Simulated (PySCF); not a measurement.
Work out the structure from these simulated measurements.

Formula: C5H7N.

| Item | Value |
| --- | --- |
| Dipole | 1.31 D [wB97X-D/def2-SVPD] |
| 1H NMR | chemical shifts (computed TMS as zero) by class: 7.75 (1 H), 7.20 (1 H), 6.53 (1 H), 5.97 (1 H), 5.57 (1 H), 4.48 (1 H), 4.33 (1 H) ppm [GIAO PBE0/pcSseg-1] |
| Rotational structure | rotational constants A, B, C: 5.731, 3.192, 2.117 GHz [GFN2-xTB] |
| Polarisability | 72.6 au [wB97X-D/def2-SVPD] |
| Couplings | largest of the computed one-bond spin–spin couplings (means over like bonds): 13C–1H +186.9, 13C–1H +168.0, 13C–1H +166.7, 13C–1H +165.2, 13C–1H +164.7, 13C–1H +164.2, 13C–1H +161.9, 13C–13C +81.2 Hz [B3LYP/pcJ-1, spin–dipole term left out] |
| 13C NMR | chemical shifts (computed TMS as zero) by class: 164.5 (1 C), 152.5 (1 C), 142.0 (1 C), 124.6 (1 C), 101.9 (1 C) ppm [GIAO PBE0/pcSseg-1] |

Gas-phase values; electronic properties from PySCF, density fitting. Levels stand in brackets. Isolated species at its GFN2-xTB geometry (one conformer only). Each NMR value is the plain mean over a class of atoms that symmetry, rotation or inversion makes alike.

Question: Give a SMILES that accounts for the data.

Answer: Numbering: `[CH2:1]=[CH:2][C:3](=[CH2:4])[N:5]=[CH2:6]`. Its formula, C5H7N, gives 3 degrees of unsaturation: 0 rings and 3 π bonds in the structure found. 5 carbons fall into 5 classes; from least to most shielded: vinylic carbon bearing nitrogen [C3] (164.5 ppm), imine carbon [C6] (152.5 ppm), alkene CH carbon [C2] (142.0 ppm), terminal =CH2 carbon [C1] (124.6 ppm), terminal =CH2 carbon [C4] (101.9 ppm). Hydrogen classes from least to most shielded: 1 H on an imine carbon, C6 (7.75 ppm), 1 H on an imine carbon, C6 (7.20 ppm), 1 H on an alkene CH carbon, C2 (6.53 ppm), 1 H on a terminal =CH2 carbon, C1 (5.97 ppm), 1 H on a terminal =CH2 carbon, C1 (5.57 ppm), 1 H on a terminal =CH2 carbon, C4 (4.48 ppm), 1 H on a terminal =CH2 carbon, C4 (4.33 ppm). The couplings run between: +186.9 Hz, imine carbon [C6] and its hydrogen; +168.0 Hz, terminal =CH2 carbon [C4] and its hydrogen; +166.7 Hz, terminal =CH2 carbon [C1] and its hydrogen; +165.2 Hz, terminal =CH2 carbon [C4] and its hydrogen; +164.7 Hz, terminal =CH2 carbon [C1] and its hydrogen; +164.2 Hz, imine carbon [C6] and its hydrogen; +161.9 Hz, alkene CH carbon [C2] and its hydrogen; +81.2 Hz, vinylic carbon bearing nitrogen [C3] and terminal =CH2 carbon [C4]. The optimised geometry has point group C1 and is an asymmetric top. Structure: `C=CC(=C)N=C`. Computed isomers that give other values at the same levels: `C/C=C(/C)C#N` (rotational constant A: 4.343 GHz; this holds for the one conformer computed); `N#CCC1CC1` (13C chemical shifts (computed TMS as zero) by class: 123.6 (1 C), 23.0 (1 C), 11.8 (1 C), 7.1 (2 C) ppm); `[H]/N=C/C(=C)C=C` (13C chemical shifts (computed TMS as zero) by class: 165.8 (1 C), 145.8 (1 C), 145.5 (1 C), 131.9 (1 C), 116.5 (1 C) ppm). The assignments are read from this structure; whether some other isomer fits the data as well wasn't checked.

The values belong to the conformer `[CH2:1]=[CH:2][C:3](=[CH2:4])[N:5]=[CH2:6]`: C1–C2–C3–C4 -175°, C2–C3–N5–C6 133°.

Run times: 6 timed runs behind this (inputs of 13 atoms) needed 12 to 31 s of wall time each (median 19 s), on one thread (processor not recorded). Of these: PBE0/pcSseg-1 NMR shielding (3 runs), 12 to 19 s each; TDDFT wB97X-D/def2-SVPD, 18 s; B3LYP/pcJ-1 indirect spin-spin coupling, 31 s. The times give a sense of scale, and aren't a controlled comparison.
